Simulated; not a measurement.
Results of HSE06 (PAW) for grey tin (α-Sn).

An unreconstructed slab of the (110) face, in its r²SCAN geometry and with the two atoms of each surface layer held level by symmetry (buckling, which could lower the energy, is left out), has 16 atoms, two equal faces of 30.497 Å² each and an energy of -96449.8930 eV. A bulk cell of 4 atoms with the same orientation and in-plane k mesh has -24113.4408 eV. Energies are extrapolated to zero smearing.

Run with plane-wave cutoff 500 eV, 4×6×1 k mesh (along the axes of the cell as run), Fermi–Dirac smearing 0.1 eV, scalar-relativistic PAW data made under PBE.

Worked out: γ = (E_slab − N E_bulk per atom)/2A = [-96449.8930 − 16 × (-24113.4408/4)]/(2 × 30.497) = 0.0635 eV/Å². With 16.022 J/m² per eV/Å² this is 1.02 J/m², or 1.94 eV per surface cell and face.

Note: exact exchange on metals is sensitive to the k mesh and can open a false gap; the run warned that the count of filled bands differs between k points; the run warned that its SCF threshold was loose for the stress; the run warned that its exchange threshold was loose for the stress.
